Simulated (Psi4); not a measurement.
# Si2H6 (disilane) at B2PLYP/aug-cc-pVDZ (density fitting for correlation)

Aim: the energy change on altering one bond length of Si2H6 (disilane) at B2PLYP/aug-cc-pVDZ (density fitting for correlation), from 2 runs. 

The results are computed with Psi4 1.11.

1 further run of the same task is left out (set aside as unsound or not needed).

**1. The molecule**

The species is Si2H6 (8 atoms), meant as a singlet with charge 0. As SMILES, `[SiH3][SiH3]`. Geometry: relaxed at PBE0-D4/def2-TZVP.

Bond lengths: Si1–Si2 2.338 Å, Si1–H3 1.488 Å, Si1–H4 1.488 Å, Si1–H5 1.488 Å, Si2–H6 1.488 Å, Si2–H7 1.488 Å, Si2–H8 1.488 Å. Some angles: Si1–Si2–H6 110.3°, Si1–Si2–H7 110.3°, Si1–Si2–H8 110.3°, Si2–Si1–H3 110.3°, Si2–Si1–H4 110.3°, Si2–Si1–H5 110.3°, H6–Si2–H7 108.7°, H6–Si2–H8 108.7°, H7–Si2–H8 108.7°, H3–Si1–H4 108.7°.

**2. A single-point energy at B2PLYP/aug-cc-pVDZ (density fitting for correlation)**

job.dat reads:

```
memory 1600 mb

molecule m {
  0 1
  Si    -0.340500     0.490200    -1.004900
  Si     0.363500    -0.504400     0.991000
  H      0.833900     0.948200    -1.794900
  H     -1.112900    -0.483900    -1.821900
  H     -1.208000     1.664100    -0.717900
  H      1.139000     0.468600     1.806300
  H      1.228100    -1.680500     0.704000
  H     -0.811000    -0.959200     1.782600
  symmetry c1
  no_reorient
  no_com
}

set puream true
set e_convergence 1e-09
set d_convergence 1e-08
set scf_type pk
set dft_radial_points 99
set dft_spherical_points 590
set num_frozen_docc 10

result, w = energy("b2plyp/aug-cc-pVDZ", return_wfn=True)
```

Command:

```console
$ psi4 -i job.dat -o job.out -n 1
```

job.out (excerpt; [...] marks lines left out):

```text
[...]
  Running in c1 symmetry.
[...]
  Nuclear repulsion =   90.773081159957187
[...]
  Multiplicity = 1
[...]
  Nalpha       = 17
  Nbeta        = 17
[...]
    Number of basis functions: 108
[...]
   @RKS iter   1:  -582.18760452217589   -5.25853e-01   1.86101e-03 ADIIS/DIIS
[...]
   @RKS iter   8:  -582.22521731349684   -8.64020e-12   2.07877e-09 DIIS
[...]
    Orbital Energies [Eh]
    ---------------------
    Doubly Occupied:
       1A    -67.246416     2A    -67.246413     3A     -5.637714
       4A     -5.637645     5A     -3.891258     6A     -3.890991
       7A     -3.890991     8A     -3.890927     9A     -3.890927
      10A     -3.890625    11A     -0.652111    12A     -0.581488
      13A     -0.422090    14A     -0.422082    15A     -0.395647
      16A     -0.395639    17A     -0.343395
[...]
  @RKS Final Energy:  -582.22521731349684
   => Energetics <=
    Nuclear Repulsion Energy =             90.7730811599571865
    One-Electron Energy =                -986.3279156414281488
    Two-Electron Energy =                 334.3420966385032784
    DFT Exchange-Correlation Energy =     -21.0124794705290583
    Empirical Dispersion Energy =           0.0000000000000000
    VV10 Nonlocal Energy =                  0.0000000000000000
    Total Energy =                       -582.2252173134968416
[...]
 Multipole Moments:
 ------------------------------------------------------------------------------------
     Multipole            Electronic (a.u.)      Nuclear  (a.u.)        Total (a.u.)
 ------------------------------------------------------------------------------------
 L = 1.  Multiply by 2.5417464519 to convert [e a0] to [Debye]
 Dipole X            :         -0.7391164            0.7390719           -0.0000445
 Dipole Y            :          0.4564172           -0.4563689            0.0000483
 Dipole Z            :          0.4467836           -0.4467313            0.0000524
 Magnitude           :                                                    0.0000840
[...]
```

It took 15 s on 1 thread of AMD EPYC 9R45 (Zen 5), shared host; peak memory 0.69 GiB.

**3. The distorted shape at the same level**

h6si2.xyz reads:

```xyz
8
H6Si2
Si    -0.080242     0.138019    -1.091003
Si     0.623758    -0.856581     0.904897
H      1.094158     0.596019    -1.881003
H     -0.852642    -0.836081    -1.908003
H     -1.208000     1.664100    -0.717900
H      1.399258     0.116419     1.720197
H      1.488358    -2.032681     0.617897
H     -0.550742    -1.311381     1.696497
```

run.py reads:

```python
import numpy as np
from ase.calculators.psi4 import Psi4
from ase.io import read

a = read('h6si2.xyz')
calc = Psi4(atoms=a, method='b2plyp', basis='aug-cc-pVDZ', memory='1600MB', num_threads=1, charge=0, multiplicity=1, label='calc')
calc.psi4.set_options({'puream': True, 'e_convergence': 1e-09, 'd_convergence': 1e-08, 'scf_type': 'pk', 'dft_radial_points': 99, 'dft_spherical_points': 590, 'num_frozen_docc': 10})
a.calc = calc

print(f'energy: {a.get_potential_energy():.6f} eV')
```

Command:

```console
$ python run.py
```

calc.dat (excerpt; [...] marks lines left out):

```text
[...]
  Running in c1 symmetry.
[...]
  Nuclear repulsion =   89.313734226831286
[...]
  Multiplicity = 1
[...]
  Nalpha       = 17
  Nbeta        = 17
[...]
    Number of basis functions: 108
[...]
   @RKS iter   1:  -582.14670368001316   -5.86726e-01   1.88264e-03 DIIS/ADIIS
[...]
   @RKS iter   9:  -582.18834436129100   -5.57066e-12   4.01294e-09 DIIS
[...]
    Orbital Energies [Eh]
    ---------------------
    Doubly Occupied:
       1A    -67.274221     2A    -67.252496     3A     -5.659902
       4A     -5.643548     5A     -3.913692     6A     -3.913095
       7A     -3.913020     8A     -3.896919     9A     -3.896793
      10A     -3.896765    11A     -0.651329    12A     -0.576248
      13A     -0.427870    14A     -0.416828    15A     -0.401117
      16A     -0.366645    17A     -0.339520
[...]
  @RKS Final Energy:  -582.18834436129100
   => Energetics <=
    Nuclear Repulsion Energy =             89.3137342268312864
    One-Electron Energy =                -983.1372697296210390
    Two-Electron Energy =                 332.6061698253255372
    DFT Exchange-Correlation Energy =     -20.9709786838267647
    Empirical Dispersion Energy =           0.0000000000000000
    VV10 Nonlocal Energy =                  0.0000000000000000
    Total Energy =                       -582.1883443612910014
[...]
 Multipole Moments:
 ------------------------------------------------------------------------------------
     Multipole            Electronic (a.u.)      Nuclear  (a.u.)        Total (a.u.)
 ------------------------------------------------------------------------------------
 L = 1.  Multiply by 2.5417464519 to convert [e a0] to [Debye]
 Dipole X            :          0.4020707           -0.2199191            0.1821515
 Dipole Y            :         -0.5450898            0.2976243           -0.2474655
 Dipole Z            :         -0.0831010            0.0727008           -0.0104002
 Magnitude           :                                                    0.3074516
[...]
```

The script printed:

```text
energy: -15844.244557 eV
```

Wall time 16 s (1 thread of AMD EPYC 9R45 (Zen 5), shared host); peak memory 0.72 GiB.

**4. Outcome**

At B2PLYP/aug-cc-pVDZ (density fitting for correlation), 10 core orbitals frozen:

| quantity | value |
| --- | --- |
| first shape: total energy | -582.30082 Eh |
| first shape: HOMO energy (SCF part's orbitals) | -9.34 eV |
| first shape: LUMO energy (SCF part's orbitals) | 0.35 eV |
| first shape: HOMO–LUMO gap (SCF part's orbitals) | 9.69 eV |
| distorted shape: total energy | -582.26525 Eh |
| distorted shape: HOMO energy (SCF part's orbitals) | -9.24 eV |
| distorted shape: LUMO energy (SCF part's orbitals) | 0.03 eV |
| distorted shape: HOMO–LUMO gap (SCF part's orbitals) | 9.27 eV |
| energy change with the Si1–H5 bond stretched from 1.488 to 1.934 Å | 0.968 eV |

In words: With the Si1–H5 bond stretched from 1.488 to 1.934 Å the energy rises by 0.97 eV (93.4 kJ/mol). The first shape isn't relaxed at this level, so the change isn't measured from a minimum.
